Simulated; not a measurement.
## Surface energy of the (110) face (lowest termination tried) of zinc-blende InSb at several levels of theory

No measured value is used here.

```csv
level (code),value (J/m²)
PBE,(withheld)
PBEsol,0.44
r²SCAN,0.44
```

Question: Some entries are withheld; supply them.

Answer: 
- PBE, value (J/m²): 0.35

Computed faces are unreconstructed. Each level is taken at its own relaxed cell. The program's density-functional and Hartree–Fock values are scalar-relativistic unless marked +SOC, with PAW data made under PBE.
